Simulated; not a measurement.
# Relative stability

Two relaxed structures of C3H5N, singlet (PBE0-D4/def2-TZVP; forces vanish, vibrations not checked).

A:

C1  (1.546, -0.466, 0.226)
C2  (0.334, -0.052, 0.004)
N3  (-0.369, 0.939, -0.816)
C4  (0.181, -1.083, 0.974)
H5  (-1.039, 0.509, -1.459)
H6  (-0.880, 1.622, -0.250)
H7  (0.341, 1.434, -1.365)
H8  (-0.126, -2.092, 0.695)
H9  (0.050, -0.860, 2.033)
(Å)

B:

```
9
angstrom
C -0.2415 0.5823 -0.9242
C 0.4048 0.2717 0.1790
N 1.7037 0.1119 0.7817
C 0.6669 -0.1130 1.4866
H -1.3229 0.5747 -0.9458
H -0.6271 -2.4651 -0.1116
H 0.2983 0.8537 -1.8220
H -0.6794 -3.0837 0.3049
H 0.4290 -0.4178 2.4979
```

Basis: def2-TZVPP; cores frozen in the correlated methods. B3LYP uses VWN-RPA correlation.

**Question.** Which structure is lower at CCSD(T), and by how much? (An estimate is asked for; the value comes from the calculation.)

**Answer.** By the calculation: B, by 35.56 kcal/mol (electronic energy, against the other). By their contacts, A is C₃H₅N ([NH3][C]1[C][CH2]1) and B is a complex of C₃H₃N (C=C1C=N1) + H₂.

All methods give the same order:

```json
{"method": "PBE-D4", "E(B) − E(A) (kcal/mol)": "-34.61"}
{"method": "r2SCAN-D4", "E(B) − E(A) (kcal/mol)": "-35.61"}
{"method": "PBE0-D4", "E(B) − E(A) (kcal/mol)": "-32.85"}
{"method": "B3LYP-D4", "E(B) − E(A) (kcal/mol)": "-37.10"}
{"method": "wB97M-V", "E(B) − E(A) (kcal/mol)": "-34.14"}
{"method": "HF", "E(B) − E(A) (kcal/mol)": "-39.27"}
{"method": "MP2", "E(B) − E(A) (kcal/mol)": "-34.94"}
{"method": "CCSD", "E(B) − E(A) (kcal/mol)": "-35.30"}
{"method": "CCSD(T)", "E(B) − E(A) (kcal/mol)": "-35.56"}
```

No T1 diagnostic of these runs exceeds 0.014.

Labels in which every atom is bracketed show which atoms are joined, not bond orders.

For scale, one of the runs: CCSD(T)/def2-TZVPP, 194 basis functions, launched by `dft run in.yaml --threads 2 --pin off --events-out ev --progress --plain --max-ram 4352MiB`. Time: 79 s of wall clock on 2 CPU threads of an Arm Neoverse V1; the host was shared. Peak host memory: 2.3 GiB.
